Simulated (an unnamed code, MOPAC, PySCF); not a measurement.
Quantity: vertical ionisation energy (energy after one electron is removed minus that of the parent at the parent's geometry), in eV, for 18 gas-phase cases. Each level is set beside frozen-core CCSD(T)/cc-pVTZ (unnamed code) at the same geometry; that level has limits of its own, so these are differences and not errors against nature. The cases were drawn at random from main-group species without core potentials whose T1 diagnostic is under 0.02 (0.04 for open shells) and whose DFT solution showed no instability where it was tested. HF, MP2 and DFT values come from PySCF or the unnamed code, semi-empirical ones (differences of heats of formation) from MOPAC.

| case | reference level | PBE-D3(BJ)/def2-TZVP |
|---|---|---|
| `[CH3][Al]([CH3])[OH]` (C–Al–O–H torsion 2°) | 10.02 | 9.38 |
| `[SiH3]S` | 9.92 | 9.70 |
| `FC(F)F` | 14.81 | 13.68 |
| `[SiH3][Al]([SiH3])[Cl]` | 9.27 | 8.81 |
| `CBBO` (C–B–B–O torsion -95°, B–B–O–H torsion 0°) | 10.04 | 9.43 |
| `C#CN` | 9.12 | 8.93 |
| `[SiH3][Ga]([SiH3])[Cl]` | 9.31 | 8.82 |
| `CC(N)=S` | 8.26 | 8.25 |
| `N[SiH3]` | 9.99 | 9.65 |
| `C=CO[SiH3]` (C–C–O–Si torsion 180°) | 9.33 | 9.02 |
| `C=[Si](C)O` (C–Si–O–H torsion 0°) | 7.96 | 7.96 |
| `[CH3][Al]([SiH3])[SiH3]` | 9.03 | 8.62 |
| `C=C(N)S` | 8.46 | 8.16 |
| `[SiH3][Ga]([Cl])[Cl]` | 10.53 | 9.94 |
| `CB([SiH3])[SiH3]` | 9.49 | 9.04 |
| `CB(C)O` (C–B–O–H torsion 178°) | 10.96 | 10.29 |
| `[SiH4]` | 12.78 | 12.13 |
| `C1OC[SiH2]1` | 9.71 | 9.33 |

**Question.** How far do PBE and the other levels lie from the reference level over this set, and where does PBE do worst and best?

**Answer.** 
```csv
level,cases,mean signed difference,mean absolute difference,largest
B3LYP-D3(BJ)/def2-TZVP,6,-0.205,0.209,-0.428
PBE-D3(BJ)/def2-TZVP,18,-0.44,0.44,-1.13
r2SCAN-D4/def2-TZVP,5,-0.283,0.283,-0.50
ωB97X-D3(BJ)/def2-TZVP,5,+0.071,0.076,+0.142
frozen-core MP2/cc-pVTZ,18,+0.114,0.114,+0.425
B3LYP/6-31G*,18,-0.326,0.326,-0.82
PBE/6-31G*,18,-0.57,0.57,-1.56
SVWN5/6-31G*,17,-0.431,0.45,-1.36
minus the HOMO energy of AM1,18,+0.067,0.386,-1.70
minus the HOMO energy of B3LYP-D3(BJ)/def2-TZVP,6,-2.78,2.78,-3.65
minus the HOMO energy of B3LYP/6-31G*,18,-2.83,2.83,-4.23
minus the HOMO energy of HF/3-21G,18,+0.53,0.53,+1.22
minus the HOMO energy of HF/6-31G*,18,+0.53,0.53,+1.42
minus the HOMO energy of HF/STO-3G,18,-1.96,1.96,-3.00
minus the HOMO energy of PBE-D3(BJ)/def2-TZVP,18,-3.64,3.64,-5.35
minus the HOMO energy of PM3,18,-0.198,0.53,-1.24
minus the HOMO energy of PM6,18,-0.108,0.422,-1.02
minus the HOMO energy of PM7,18,+0.223,0.44,+1.30
minus the HOMO energy of SVWN5/6-31G*,18,-3.83,3.83,-5.83
minus the HOMO energy of r2SCAN-D4/def2-TZVP,5,-3.23,3.23,-3.68
minus the HOMO energy of ωB97X-D3(BJ)/def2-TZVP,5,-0.001,0.198,-0.325
HF/6-31G*,17,-0.70,0.78,-1.49
HF/cc-pVTZ,18,-0.85,0.88,-1.40
```
PBE-D3(BJ)/def2-TZVP lies farthest off for `FC(F)F` (-1.13 eV); `CB(C)O` (C–B–O–H torsion 178°) (-0.67 eV); `[SiH4]` (-0.65 eV). It lies closest for `C=[Si](C)O` (C–Si–O–H torsion 0°) (-0.006 eV); `CC(N)=S` (-0.013 eV); `C#CN` (-0.187 eV).
